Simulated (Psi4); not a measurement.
# C2H6O2 (ethylene glycol) at CCSD/6-31G(d) (spherical functions)

What is the energy change on altering one bond length of C2H6O2 (ethylene glycol) at CCSD/6-31G* (spherical functions)? The job is set up through a Python script.

The calculation is run with Psi4 1.11.

1 further run of the same task is left out (set aside as unsound or not needed).

## 1. The system as given

The species is C2H6O2 (10 atoms), meant as a singlet with charge 0. As SMILES, `OCCO`. Geometry: relaxed at PBE0-D4/def2-TZVP. This is a higher conformer, about 11 kJ/mol above the lowest found by a separate search.

Bond lengths: O1–C2 1.411 Å, C2–C3 1.514 Å, C3–O4 1.410 Å, O1–H5 0.959 Å, C2–H6 1.098 Å, C2–H7 1.101 Å, C3–H8 1.098 Å, C3–H9 1.092 Å, O4–H10 0.960 Å. Some angles: O1–C2–C3 107.6°, C2–C3–O4 111.8°, O1–C2–H6 112.0°, O1–C2–H7 111.2°, C3–C2–H6 109.0°, C3–C2–H7 109.3°, C2–O1–H5 108.9°, C2–C3–H8 109.3°, C2–C3–H9 109.4°, O4–C3–H8 112.0°.

## 2. A single-point energy at CCSD/6-31G(d) (spherical functions)

The input, c2h6o2.xyz:

```xyz
10
C2H6O2
O     -1.732000     0.054800    -0.233100
C     -0.380800     0.456800    -0.281400
C      0.425300    -0.548600     0.513500
O      1.797400    -0.224600     0.528400
H     -2.268700     0.718300    -0.670600
H     -0.233000     1.454800     0.151200
H     -0.009800     0.482600    -1.318200
H      0.244000    -1.555600     0.116200
H      0.091100    -0.540900     1.552900
H      2.149700    -0.348800    -0.356200
```

The input, job.py:

```python
import psi4

psi4.set_memory(1600000000)
psi4.set_num_threads(1)
psi4.core.set_output_file('c2h6o2.out', False)

with open('c2h6o2.xyz') as f:
    atoms = ''.join(f.readlines()[2:])
mol = psi4.geometry('0 1\n' + atoms + 'symmetry c1\nno_reorient\nno_com')

options = {'puream': True, 'e_convergence': 1e-09, 'd_convergence': 1e-08, 'scf_type': 'pk', 'num_frozen_docc': 4}
psi4.set_options(options)

energy_value = psi4.energy('ccsd/6-31G*', molecule=mol)
print(f'total energy {energy_value:.8f} hartree = {energy_value * 27.211386:.5f} eV')
```

The run is started by

```
$ python job.py
```

c2h6o2.out:

```text
[...]
  Running in c1 symmetry.
[...]
  Nuclear repulsion =  130.713669437011305
[...]
  Multiplicity = 1
[...]
  Nalpha       = 17
  Nbeta        = 17
[...]
    Number of basis functions: 68
[...]
   @RHF iter   1:  -228.80567095397424   -7.21466e-01   7.03819e-03 ADIIS/DIIS
[...]
   @RHF iter  12:  -228.91872597521160   -5.96856e-13   2.43847e-09 DIIS
[...]
    Orbital Energies [Eh]
    ---------------------
    Doubly Occupied:
       1A    -20.562224     2A    -20.559085     3A    -11.275083
       4A    -11.269233     5A     -1.371237     6A     -1.357596
       7A     -0.997318     8A     -0.841717     9A     -0.716200
      10A     -0.685252    11A     -0.636417    12A     -0.611871
      13A     -0.572664    14A     -0.526214    15A     -0.491515
      16A     -0.445483    17A     -0.441258
[...]
  @RHF Final Energy:  -228.91872597521160
   => Energetics <=
    Nuclear Repulsion Energy =            130.7136694370113048
    One-Electron Energy =                -572.5440556043365632
    Two-Electron Energy =                 212.9116601921136862
    Total Energy =                       -228.9187259752116006
[...]
 Multipole Moments:
 ------------------------------------------------------------------------------------
     Multipole            Electronic (a.u.)      Nuclear  (a.u.)        Total (a.u.)
 ------------------------------------------------------------------------------------
 L = 1.  Multiply by 2.5417464519 to convert [e a0] to [Debye]
 Dipole X            :         -1.6135188            1.4428059           -0.1707129
 Dipole Y            :          3.6039141           -3.2102667            0.3936473
 Dipole Z            :         -6.9775112            6.1043823           -0.8731289
 Magnitude           :                                                    0.9728593
[...]
      * MP2 total energy                      = -229.528548826219634
[...]
      * CCSD total energy                     = -229.564306049568046
```

The script printed:

```text
total energy -229.56430605 hartree = -6246.76294 eV
```

It took 18 s on 1 thread of Intel Xeon Platinum 8488C (Sapphire Rapids), shared host; peak memory 0.34 GiB.

## 3. The distorted shape at the same level

The input, c2h6o2.xyz:

```xyz
10
C2H6O2
O     -1.843291     0.047061     0.077916
C     -0.492091     0.449061     0.029616
C      0.314009    -0.556339     0.824516
O      1.686109    -0.232339     0.839416
H     -2.379991     0.710561    -0.359584
H     -0.344291     1.447061     0.462216
H     -0.009800     0.482600    -1.318200
H      0.132709    -1.563339     0.427216
H     -0.020191    -0.548639     1.863916
H      2.038409    -0.356539    -0.045184
```

The input, job.py:

```python
import psi4

psi4.set_memory(1600000000)
psi4.set_num_threads(1)
psi4.core.set_output_file('c2h6o2.out', False)

with open('c2h6o2.xyz') as f:
    atoms = ''.join(f.readlines()[2:])
molecule = psi4.geometry('0 1\n' + atoms + 'symmetry c1')

psi4.set_options({
    'basis': '6-31G*',
    'puream': True,
    'e_convergence': 1e-09,
    'd_convergence': 1e-08,
    'scf_type': 'pk',
    'num_frozen_docc': 4,
})

e_tot = psi4.energy('ccsd', molecule=molecule)
print(f'ccsd energy: {e_tot:.10f} Eh')
```

The run is started by

```
$ python job.py
```

c2h6o2.out:

```text
[...]
  Running in c1 symmetry.
[...]
  Nuclear repulsion =  129.480753384762920
[...]
  Multiplicity = 1
[...]
  Nalpha       = 17
  Nbeta        = 17
[...]
    Number of basis functions: 68
[...]
   @RHF iter   1:  -228.76034431615136   -8.62211e-01   7.09825e-03 DIIS/ADIIS
[...]
   @RHF iter  12:  -228.87792920638293   -2.64322e-12   5.09736e-09 DIIS
[...]
    Orbital Energies [Eh]
    ---------------------
    Doubly Occupied:
       1A    -20.574991     2A    -20.560120     3A    -11.315447
       4A    -11.275875     5A     -1.378423     6A     -1.361149
       7A     -0.995534     8A     -0.831081     9A     -0.721508
      10A     -0.680742    11A     -0.622598    12A     -0.618235
      13A     -0.568994    14A     -0.526316    15A     -0.495348
      16A     -0.445908    17A     -0.420174
[...]
  @RHF Final Energy:  -228.87792920638293
   => Energetics <=
    Nuclear Repulsion Energy =            129.4807533847629202
    One-Electron Energy =                -569.9324789794645767
    Two-Electron Energy =                 211.5737963883187263
    Total Energy =                       -228.8779292063829303
[...]
 Multipole Moments:
 ------------------------------------------------------------------------------------
     Multipole            Electronic (a.u.)      Nuclear  (a.u.)        Total (a.u.)
 ------------------------------------------------------------------------------------
 L = 1.  Multiply by 2.5417464519 to convert [e a0] to [Debye]
 Dipole X            :         -0.1995108           -0.0716353           -0.2711461
 Dipole Y            :         -0.1607035            0.5304393            0.3697358
 Dipole Z            :          0.7429864           -1.3874940           -0.6445076
 Magnitude           :                                                    0.7909581
[...]
      * MP2 total energy                      = -229.493244263570602
[...]
      * CCSD total energy                     = -229.530848069796690
```

On the terminal:

```text
ccsd energy: -229.5308480698 Eh
```

It took 19 s on 1 thread of Intel Xeon Platinum 8488C (Sapphire Rapids), shared host; peak memory 0.34 GiB.

## 4. Results

Level: CCSD/6-31G* (spherical functions), 4 core orbitals frozen.

| quantity | value |
| --- | --- |
| first shape: total energy | -229.56431 Eh |
| first shape: HOMO energy (Hartree–Fock orbitals) | -12.01 eV |
| first shape: LUMO energy (Hartree–Fock orbitals) | 5.87 eV |
| first shape: HOMO–LUMO gap (Hartree–Fock orbitals) | 17.87 eV |
| first shape: correlation energy (4 core orbitals frozen) | -645.6 mEh |
| first shape: T1 diagnostic | 0.009 |
| distorted shape: total energy | -229.53085 Eh |
| distorted shape: HOMO energy (Hartree–Fock orbitals) | -11.43 eV |
| distorted shape: LUMO energy (Hartree–Fock orbitals) | 5.31 eV |
| distorted shape: HOMO–LUMO gap (Hartree–Fock orbitals) | 16.74 eV |
| distorted shape: correlation energy (4 core orbitals frozen) | -652.9 mEh |
| distorted shape: T1 diagnostic | 0.010 |
| energy change with the C2–H7 bond stretched from 1.101 to 1.432 Å | 0.910 eV |

With the C2–H7 bond stretched from 1.101 to 1.432 Å the energy rises by 0.91 eV (21.0 kcal/mol). The first shape isn't relaxed at this level, so the change isn't measured from a minimum.
